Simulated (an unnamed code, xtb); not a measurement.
# Isomers of C4H8NO+ in order of energy

4 gas-phase structures of C4H8NO+, from a drawn sample of its isomers (lower ones may exist). Each was relaxed with GFN2-xTB:

A. `C[N+]#CCOC`, a singlet
B. `C#[N+][C@H](C)OC`, a singlet
C. `O=CC1C[NH2+]C1`, a singlet
D. `C[N+]#CCCO`, a singlet

Task: Make a reasoned guess at their ranking by r2SCAN-D4/def2-SVP single-point energy.

Result: Calculated order at r2SCAN-D4/def2-SVP: C (0.0), D (7.0), A (83.7), B (118.2) kJ/mol.

Energies above the lowest of each column, in kJ/mol; the last columns are at PBE0-D3(BJ)/def2-SVP geometries and were run for some of them only (a dash: not run or not comparable):

```csv
structure,GFN2-xTB,HF/STO-3G,r2SCAN-D4/def2-SVP,PBE0-D3(BJ)/def2-SVP,CCSD(T)/def2-SVP + ΔMP2/def2-TZVPP
C,36.7,0.0,0.0,0.0,1.2
D,0.0,79.4,7.0,17.4,0.0
A,49.4,110.2,83.7,–,–
B,111.4,132.1,118.2,–,–
```

CCSD(T)/def2-SVP + ΔMP2/def2-TZVPP has C and D within 1 kcal/mol of each other at the bottom, and every level picks one of them. CCSD(T)/def2-SVP + ΔMP2/def2-TZVPP orders those it was run on as D (0.0), C (1.2) kJ/mol. Less than 1 kcal/mol parts D and C, so the order within that pair means little. Some further structures that were screened fall inside this span and aren't listed. Flexible structures stand in one conformer each, not always the lowest. D keeps a small imaginary mode. Frequencies (GFN2-xTB) were run for C, D alone. ΔMP2 is the change of the MP2 energy from the smaller to the larger basis.

Over these structures GFN2-xTB departs from r2SCAN-D4/def2-SVP by 19.8 kJ/mol on average once a common shift is removed. The r2SCAN-D4/def2-SVP energy: about 2 s on a shared host (unnamed code).

Hardware used for the timed runs behind this: 2 threads of Arm Neoverse V2. The machines were shared with other jobs. The unnamed code was a development build.
